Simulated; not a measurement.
## How the lattice parameter a of chalcopyrite CdSnP₂ moves with the method

No measured value is used here.

| level (code) | value (Å) |
|---|---|
| LDA | 5.829 |
| PBE | 5.979 |
| rVV10 | [?] |
| r²SCAN-D4 | 5.911 |
| HSE06 | 5.934 |

Question: Some entries are withheld; supply them.

Answer: 
- rVV10, value (Å): 6.000

LDA, PBE, rVV10, r²SCAN-D4, HSE06: the relaxation could not lower the start's symmetry, so the cell can be a saddle point above a distorted one. Cutoffs and k meshes differ between the levels. The program's density-functional and Hartree–Fock values are scalar-relativistic unless marked +SOC, with PAW data made under PBE.
